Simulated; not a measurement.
The input, for the program:

```yaml
crystal:
  periodic: [false, false, false]
  atoms:
    - {symbol: Ga, position_ang: [0.000015, -0.335518, 2.364938]}
    - {symbol: P, position_ang: [-0.000007, -0.532625, -1.135516]}
    - {symbol: N, position_ang: [0.000030, -0.171805, -2.574840]}
    - {symbol: H, position_ang: [-0.000037, 1.039947, 1.345418]}
basis:
  gaussian: {orbitals: 6-31G}
magnetization: {spin_polarized: false}
hamiltonian: {xc: {name: r2SCAN}}
correlation: {method: ccsdt_q_b, electrons: outside_noble_gas}
output: {forces: true}
```

```sh
$ dft run in.yaml --threads 1 --pin off --events-out ev --progress --plain --max-ram 2393MiB
```

Log:

```
966 factors; integrals over basis functions are off by at most 6.2e-8 eV
mean field evaluation 1: about -63145.3399 eV, gradient 6.9e1 eV
mean field evaluation 2: about -63145.3333 eV, gradient 7.0e1 eV
mean field evaluation 4: about -63115.4788 eV, gradient 8.3e1 eV
mean field evaluation 8: about -63156.6617 eV, gradient 5.8e-1 eV
mean field evaluation 16: about -63053.3757 eV, gradient 7.5e1 eV
mean field evaluation 32: about -63061.3120 eV, gradient 8.6e1 eV
mean field -63156.66514244 eV, -2320.9646348596 hartree, gradient 2.6e-6 eV, S^2 0.000000; 0 other end points of the search recorded, 0 dependent functions left out
20 core orbitals not correlated, not the lowest: weight in the atoms' cores, before any rotation towards them, 0.996 or more for the frozen orbitals, at most 0.004 for the correlated occupied ones
reference -63089.19850469 eV, -2318.4852816525 hartree; 7, 7 occupied and 26, 26 virtual orbitals, 966 factors
second order -7.27982281 eV of doubles, -0.34919614 eV of singles
cycle   1  -6.43289520 eV  change     1.2e0 eV  update   1.6e-1
cycle   2  -7.14979049 eV  change   -7.2e-1 eV  update   8.6e-2
cycle   3  -7.42061410 eV  change   -2.7e-1 eV  update   2.8e-2
cycle   4  -7.45603567 eV  change   -3.5e-2 eV  update   1.7e-2
cycle   5  -7.46309994 eV  change   -7.1e-3 eV  update   5.9e-3
cycle   6  -7.46588123 eV  change   -2.8e-3 eV  update   3.1e-3
cycle   7  -7.46917299 eV  change   -3.3e-3 eV  update   1.4e-3
cycle   8  -7.47076489 eV  change   -1.6e-3 eV  update   6.1e-4
cycle   9  -7.47123901 eV  change   -4.7e-4 eV  update   1.9e-4
cycle  10  -7.47126959 eV  change   -3.1e-5 eV  update   8.9e-5
cycle  11  -7.47116572 eV  change    1.0e-4 eV  update   4.4e-5
cycle  12  -7.47123171 eV  change   -6.6e-5 eV  update   2.4e-5
cycle  13  -7.47119475 eV  change    3.7e-5 eV  update   1.4e-5
cycle  14  -7.47119081 eV  change    3.9e-6 eV  update   7.4e-6
cycle  15  -7.47119011 eV  change    6.9e-7 eV  update   3.8e-6
cycle  16  -7.47119000 eV  change    1.1e-7 eV  update   1.5e-6
perturbative correction -0.08635659 eV, -0.0031735460 hartree
the calculation of the forces begins
Total energy: -63096.75605127 eV, -2318.7630163668 hartree
Atom 0 at     0.000015    -0.335518     2.364938 Å, force     0.000005    -0.170034     0.147911 eV/Å
Atom 1 at    -0.000007    -0.532625    -1.135516 Å, force    -0.000151    -1.608054     5.913539 eV/Å
Atom 2 at     0.000030    -0.171805    -2.574840 Å, force     0.000152     1.534262    -6.027910 eV/Å
Atom 3 at    -0.000037     1.039947     1.345418 Å, force    -0.000007     0.243827    -0.033540 eV/Å
Dipole moment:    -0.000011    -0.119098     0.538580 e Å
```

Forces (eV/Å):
```
Ga   0.000 -0.170  0.148
P    0.000 -1.608  5.914
N    0.000  1.534 -6.028
H    0.000  0.244 -0.034
```

Ran on 1 thread of Intel Xeon 6975P-C, shared host: 73 s wall, 0.77 GiB peak host memory.
